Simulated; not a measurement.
Program: an electronic-structure code.

input.yaml

```yaml
crystal:
  periodic: [false, false, false]
  atoms:
    - { symbol: S, position_ang: [0.541786, -0.068068, -2.826717] }
    - { symbol: H, position_ang: [-0.827788, -0.400517, -2.572091] }
    - { symbol: H, position_ang: [0.229411, 1.251935, -2.437434] }
    - { symbol: C, position_ang: [-0.348769, -0.648978, 0.985891] }
    - { symbol: C, position_ang: [0.867466, 0.372361, 0.60633] }
    - { symbol: H, position_ang: [-1.050151, -0.781902, 0.142971] }
    - { symbol: H, position_ang: [-0.021156, -1.687641, 1.300239] }
    - { symbol: H, position_ang: [-1.020098, -0.254387, 1.727325] }
    - { symbol: H, position_ang: [1.567256, 0.718191, 1.531817] }
    - { symbol: H, position_ang: [0.315815, 1.25513, 0.140632] }
    - { symbol: H, position_ang: [1.541968, -0.0233, -0.180877] }
basis:
  gaussian: { orbitals: STO-3G }
hamiltonian:
  xc: pbe
  dispersion: d4
md:
  timestep: 50.0
  n_steps: 25
  ensemble: nvt_nose_hoover
  temperature: 400.0
  initial_velocities: maxwell_boltzmann
  seed: 976125
  nose_hoover: { tau: 20.0, chain_length: 5 }
scf:
  lower_state_search: "off"
```

Run as:

```bash
$ dft run input.yaml --threads 1 --pin off --max-ram 2048MiB --backend cpu --events-out ev --progress --plain --runs-dir out
```

Question: What happens when this is run, and what is wrong with the input?

Answer: The time step is many times too long. The program accepted the input, but its numbers aren't properties of this system. All steps were run.

```
md step     0: t =     0.00 fs  T =   400.0 K  F+E_penalty+E_count = -12884.55499788 eV  E_kin = 0.465336 eV  conserved = -12884.08966189 eV  (12 SCF iters)
[... lines left out ...]
Total energy: -12821.40095967 eV, -471.1777946103 hartree
Atom 0 at  -360.598714     4.955832  -775.521021 Å, force     0.000000    -0.000000     0.000000 eV/Å
Atom 1 at    20.963496     3.297274    -5.983508 Å, force     0.000033     0.000014     0.000007 eV/Å
Atom 2 at     6.567262   -12.095983    -7.308636 Å, force    -0.000057    -0.000041     0.000048 eV/Å
Atom 3 at   961.798374   -16.591303  2064.158945 Å, force    -0.000000     0.000000    -0.000000 eV/Å
Atom 4 at     0.516033     1.046035     2.273936 Å, force     0.000495     0.000651    -0.001215 eV/Å
Atom 5 at     3.419959     0.039463    -5.737740 Å, force    -0.000360     0.000071     0.000803 eV/Å
Atom 6 at    -1.005527     8.887139    -0.844315 Å, force     0.000046    -0.000736     0.000421 eV/Å
Atom 7 at    -4.578149     7.618650    20.074457 Å, force    -0.000007    -0.000029    -0.000045 eV/Å
Atom 8 at   -25.465295    -9.901063   -25.789490 Å, force    -0.000018    -0.000005    -0.000006 eV/Å
Atom 9 at    12.499000    -5.221419    10.195569 Å, force    -0.000132     0.000041    -0.000004 eV/Å
Atom 10 at    14.164034    29.601791   -12.951553 Å, force     0.000003     0.000036    -0.000009 eV/Å
Dipole moment:    94.888338    -2.359994   206.578088 e Å
```

Timing: the PBE-D4/STO-3G dynamics run behind this (11 atoms in its input) took 24 s (wall time) on one thread of Arm Neoverse V1, with a peak memory of 0.079 GiB. The host was shared, and the program was a development build.
